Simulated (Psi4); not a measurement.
The Psi4 input:
```
memory 2 GB

molecule mol {
2 4
C    -0.000000   -0.000000   -0.600338
N     0.000000    0.000000    0.532669
H    -0.000000   -0.000000   -1.674892
H     0.000000    0.000000    1.548235
}

set {
  basis pcseg-1
  reference uhf
}

energy('mp2')
print_variables()
```

Problem. Estimate the total energy that MP2/pcseg-1 (Psi4) returns for this input.

Solution. -92.2797 Eh

Problem. Give the nuclear repulsion energy of this geometry.

Solution. 29.5385 Eh

The total energy belongs to the quartet state on which the SCF converged, which isn't shown to be the lowest. The nuclear repulsion depends only on the nuclear charges and positions, not on the method, basis or electronic state.
